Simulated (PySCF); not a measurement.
# One shape, several levels: SF (Monosulfur monofluoride)

Aim: a comparison of 6 runs (UBP86/cc-pVDZ, UBP86/cc-pCVDZ, UBP86/cc-pwCVDZ, UBP86/cc-pVTZ, UBP86/cc-pCVTZ, UBP86/cc-pwCVTZ) of SF (Monosulfur monofluoride). Input form: a Python script.

The results are computed with PySCF 2.14.0.

4 further runs of the same task are left out: 4 set aside as unsound or not needed.

### Step 1. The system as given

SF has 2 atoms, charge 0, and is taken as a doublet. As SMILES, `F[S]`. The coordinates come from a GFN2-xTB relaxation.

Bond lengths: F1–S2 1.627 Å.

### Step 2. The energy at UBP86/cc-pVDZ (run 1)

run.py reads:

```python
from pyscf import gto, dft

molecule = gto.M(
    atom='F 0.000000 0.000000 0.000000; S 0.000000 0.000000 1.626530',
    spin=1,
    max_memory=1860,
    verbose=4,
    charge=0,
    basis='cc-pvdz',
)

ks = dft.UKS(molecule, xc='bp86')
ks.conv_tol = 1e-10
ks.grids.level = 4
ks.kernel()
if not ks.converged:
    ks = ks.newton().run(ks.mo_coeff, ks.mo_occ)

etot = ks.e_tot
print('E(%s) = %.9f' % ('BP86', etot))
```

The run is started by

```console
OMP_NUM_THREADS=1 python run.py
```

Standard output:

```text
PySCF version 2.14.0

[INPUT] num. atoms = 2
[INPUT] num. electrons = 25
[INPUT] charge = 0
[INPUT] spin (= nelec alpha-beta = 2S) = 1
[INPUT] symmetry False subgroup None
[INPUT] Mole.unit = angstrom
[INPUT] Symbol           X                Y                Z      unit          X                Y                Z       unit  Magmom
[INPUT]  1 F      0.000000000000   0.000000000000   0.000000000000 AA    0.000000000000   0.000000000000   0.000000000000 Bohr   0.0
[INPUT]  2 S      0.000000000000   0.000000000000   1.626530000000 AA    0.000000000000   0.000000000000   3.073696233389 Bohr   0.0

nuclear repulsion = 46.849131815878
number of shells = 10
number of NR pGTOs = 67
number of NR cGTOs = 32
basis = cc-pvdz
ecp = {}

[... 34 lines left out ...]
WARN: beta  nocc = 12  HOMO -0.245198020061621 >= LUMO -0.24519802006162
[... 1 line left out ...]
WARN: HOMO -0.245198020061619 >= LUMO -0.24519802006162
[... 4 lines left out ...]
WARN: beta  nocc = 12  HOMO -0.182902496587121 >= LUMO -0.182375394164455
[... 1 line left out ...]
WARN: HOMO -0.182902496587121 >= LUMO -0.182375394164455
[... 38 lines left out ...]
converged SCF energy = -497.998983552063  <S^2> = 0.75170461  2S+1 = 2.0017039
E(BP86) = -497.998983552
```

Run time: 2.5 s. Hardware: 1 thread of Arm Neoverse V1, shared host; peak memory 0.19 GiB.

### Step 3. The energy at UBP86/cc-pCVDZ (run 2)

run.py reads:

```python
# Monosulfur monofluoride
from pyscf import gto, dft

molecule = gto.M(
    atom='''
F    0.000000   0.000000   0.000000
S    0.000000   0.000000   1.626530
''',
    basis='cc-pcvdz',
    max_memory=1860,
    spin=1,
    verbose=3,
    charge=0,
)

mf = dft.UKS(molecule, xc='bp86')
mf.grids.level = 4
mf.conv_tol = 1e-10
mf.kernel()
if not mf.converged:
    mf = mf.newton().run(mf.mo_coeff, mf.mo_occ)

energy = mf.e_tot
print('E(%s) = %.9f' % ('BP86', energy))
```

The run is started by

```console
OMP_NUM_THREADS=1 python run.py
```

Standard output:

```text
WARN: HOMO -0.244423783446968 >= LUMO -0.244423783446958

WARN: HOMO -0.185964045629928 >= LUMO -0.185368721409781

converged SCF energy = -498.004363201687  <S^2> = 0.75173305  2S+1 = 2.0017323
E(BP86) = -498.004363202
```

Wall time 3.3 s (1 thread of Arm Neoverse V1, shared host); peak memory 0.23 GiB.

Runs 3 to 5 aren't shown in full; the table further down has their settings and results.

### Step 4. The energy at UBP86/cc-pwCVTZ (run 6)

input.xyz reads:

```xyz
2
FS
F      0.000000     0.000000     0.000000
S      0.000000     0.000000     1.626530
```

job.py reads:

```python
from pyscf import gto, dft

system = gto.M(
    atom='input.xyz',
    basis='cc-pwcvtz',
    max_memory=1860,
    spin=1,
    charge=0,
    verbose=4,
)

mf = dft.UKS(system, xc='bp86')
mf.conv_tol = 1e-10
mf.grids.level = 4
mf.kernel()
if not mf.converged:
    mf = mf.newton().run(mf.mo_coeff, mf.mo_occ)

energy = mf.e_tot
print('Final energy', energy)
```

The run is started by

```console
OMP_NUM_THREADS=1 python job.py
```

Standard output:

```text
PySCF version 2.14.0

[INPUT] num. atoms = 2
[INPUT] num. electrons = 25
[INPUT] charge = 0
[INPUT] spin (= nelec alpha-beta = 2S) = 1
[INPUT] symmetry False subgroup None
[INPUT] Mole.unit = angstrom
[INPUT] Symbol           X                Y                Z      unit          X                Y                Z       unit  Magmom
[INPUT]  1 F      0.000000000000   0.000000000000   0.000000000000 AA    0.000000000000   0.000000000000   0.000000000000 Bohr   0.0
[INPUT]  2 S      0.000000000000   0.000000000000   1.626530000000 AA    0.000000000000   0.000000000000   3.073696233389 Bohr   0.0

nuclear repulsion = 46.849131815878
number of shells = 20
number of NR pGTOs = 139
number of NR cGTOs = 102
basis = cc-pwcvtz
ecp = {}

[... 34 lines left out ...]
WARN: beta  nocc = 12  HOMO -0.244884997887682 >= LUMO -0.24488499788751
[... 1 line left out ...]
WARN: HOMO -0.244884997887572 >= LUMO -0.24488499788751
[... 46 lines left out ...]
converged SCF energy = -498.065932702059  <S^2> = 0.75297674  2S+1 = 2.0029745
Final energy -498.0659327020586
```

It took 9.3 s on 1 thread of Arm Neoverse V1, shared host; peak memory 0.46 GiB.

### Step 5. All runs side by side

```
run            level  energy (Eh)  dipole moment (D)  HOMO energy (eV)  LUMO energy (eV)  wall time
  1    UBP86/cc-pVDZ  -497.998984               0.80             -5.73             -5.55      2.5 s
  2   UBP86/cc-pCVDZ  -498.004363               0.80             -5.75             -5.57      3.3 s
  3  UBP86/cc-pwCVDZ  -498.007083               0.81             -5.76             -5.58      3.6 s
  4    UBP86/cc-pVTZ  -498.058162               0.73             -5.99             -5.68      5.1 s
  5   UBP86/cc-pCVTZ  -498.065879               0.72             -5.97             -5.67        9 s
  6  UBP86/cc-pwCVTZ  -498.065933               0.72             -5.97             -5.67      9.3 s
```

### Step 6. Results

| quantity | value |
| --- | --- |
| run 6: total energy | -498.06593 Eh |
| run 6: dipole moment | 0.72 D |
| run 6: HOMO energy (highest over α and β) | -5.97 eV |
| run 6: LUMO energy (lowest over α and β) | -5.67 eV |
| run 6: ⟨S²⟩ | 0.753 |

In words: The dipole moment (its size) runs from 0.72 D (UBP86/cc-pwCVTZ) to 0.81 D (UBP86/cc-pwCVDZ). All runs together took 33 s, the longest 9.3 s.
